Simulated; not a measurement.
Molecule: NO (charge 0, doublet). SMILES: [N][O]
Geometry: optimised at B3LYP-D3(BJ)/def2-TZVP.

Wanted: atomisation energy (electronic, to ground-state atoms), in kcal/mol. Correlated levels leave the core frozen unless marked. UHF or UKS for open shells. No spin-orbit coupling. Non-relativistic. The coupled-cluster limit lacks core correlation, which all-electron functionals hold. CBS(X,Y): correlation extrapolated as X^-3; Hartree-Fock from the larger set (for Q and 5 zeta extrapolated as (X+1)exp(-9√X)).

| level | program | atomisation energy (kcal/mol) |
|---|---|---|
| HF/def2-TZVPP | unnamed code | 53.4 |
| HF/def2-TZVPPD | unnamed code | 53.5 |
| HF/cc-pV5Z | unnamed code | 54.1 |
| PBE/def2-TZVPD | unnamed code | 171.7 |
| PBE-D4/def2-TZVPD | unnamed code + dftd4 | 171.9 |
| r2SCANh-D4/def2-TZVPD | unnamed code + dftd4 | 146.4 |
| r2SCAN0-D4/def2-TZVPD | unnamed code + dftd4 | 138.1 |

Question: What does CCSD(T)/CBS(cc-pVQZ,cc-pV5Z) give?

Answer: 151.6 kcal/mol
